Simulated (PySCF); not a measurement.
Molecule: SMILES CC(C)C=O, C₄H₈O.

Molfile (atoms numbered from 1):
```
C4H8O
     RDKit          3D

 13 12  0  0  0  0  0  0  0  0999 V2000
    0.5111    1.3094   -0.2305 C   0  0  0  0  0  0  0  0  0  0  0  0
    0.2114   -0.0740    0.3177 C   0  0  0  0  0  0  0  0  0  0  0  0
   -1.2836   -0.3771    0.4206 C   0  0  0  0  0  0  0  0  0  0  0  0
    0.8917   -1.1566   -0.4852 C   0  0  0  0  0  0  0  0  0  0  0  0
    1.5937   -0.9703   -1.4418 O   0  0  0  0  0  0  0  0  0  0  0  0
    0.1197    1.4138   -1.2540 H   0  0  0  0  0  0  0  0  0  0  0  0
    0.0508    2.0881    0.3955 H   0  0  0  0  0  0  0  0  0  0  0  0
    1.5939    1.4924   -0.2775 H   0  0  0  0  0  0  0  0  0  0  0  0
    0.6397   -0.1727    1.3358 H   0  0  0  0  0  0  0  0  0  0  0  0
   -1.7688   -0.2906   -0.5647 H   0  0  0  0  0  0  0  0  0  0  0  0
   -1.4696   -1.3938    0.8014 H   0  0  0  0  0  0  0  0  0  0  0  0
   -1.7778    0.3310    1.1018 H   0  0  0  0  0  0  0  0  0  0  0  0
    0.6879   -2.1997   -0.1191 H   0  0  0  0  0  0  0  0  0  0  0  0
  1  2  1  0
  2  3  1  0
  2  4  1  0
  4  5  2  0
  1  6  1  0
  1  7  1  0
  1  8  1  0
  2  9  1  0
  3 10  1  0
  3 11  1  0
  3 12  1  0
  4 13  1  0
M  END
```

Geometry PBE0-D3(BJ)/def2-SVP throughout; GIAO in PySCF 2.14, gas phase, one conformer, non-relativistic; equivalent atoms averaged; basis pcSseg-2.

(1) How do the shifts δ (against TMS, H2O at the same level) depend on the functional? (ppm; last column core-seconds on shared hosts with different chips, so compare them loosely)

(2) Which nucleus moves most, in ppm?

## Answers

(1) 
```tsv
functional	kind	C4	C2	C1/C3	O5	H13	H9	H6/H7/H8/H10/H11/H12	core-s
HF	Hartree–Fock	208.4	40.4	16.7	652.8	9.26	1.83	1.14	17
LDA	LDA	222.6	52.5	15.5	690.6	10.46	2.41	1.02	37
PBE	GGA	213.2	50.5	16.7	660.0	10.33	2.31	1.04	45
BLYP	GGA	212.9	51.6	17.4	656.9	10.28	2.25	1.08	44
BP86	GGA	212.3	50.4	16.8	654.1	10.30	2.31	1.05	44
OPBE	GGA	205.7	47.6	16.6	634.3	10.26	2.35	1.03	46
KT2	GGA	200.0	48.3	16.0	613.0	9.98	2.27	1.04	45
KT3	GGA	198.0	47.6	16.7	604.9	9.97	2.25	1.06	42
B97-D	GGA	206.3	49.4	17.3	628.2	10.17	2.28	1.09	45
B3LYP	global hybrid	214.0	49.1	17.1	665.3	10.01	2.18	1.09	31
PBE0	global hybrid	213.9	47.5	16.5	668.3	10.00	2.21	1.06	32
mPW1PW91	global hybrid	213.8	47.6	16.7	667.4	9.96	2.20	1.06	31
WP04	global hybrid	213.2	49.3	18.0	634.4	9.58	2.20	1.10	67
B97-2	global hybrid	209.4	47.1	16.9	646.3	9.94	2.20	1.07	61
BHandHLYP	global hybrid	213.5	45.8	16.9	668.4	9.67	2.06	1.11	72
CAM-B3LYP	range-separated hybrid	217.7	48.0	16.7	674.6	9.90	2.15	1.10	89
wB97X-D	range-separated hybrid	215.1	47.3	16.9	669.6	9.90	2.16	1.08	78
LC-wPBE	range-separated hybrid	221.0	45.7	16.3	673.9	9.81	2.15	1.07	94
```

(2) O5 (aldehyde oxygen): from 604.9 ppm with KT3 to 690.6 ppm with LDA. The smallest spread is 0.12 ppm, at H6/H7/H8/H10/H11/H12. Proton shifts span only some 12 ppm, so a few tenths of a ppm matter as much there as several ppm in carbon.

Hardware for the timed runs behind this: one thread of Intel Xeon Platinum 8488C (where recorded). Some machines were shared with other jobs.
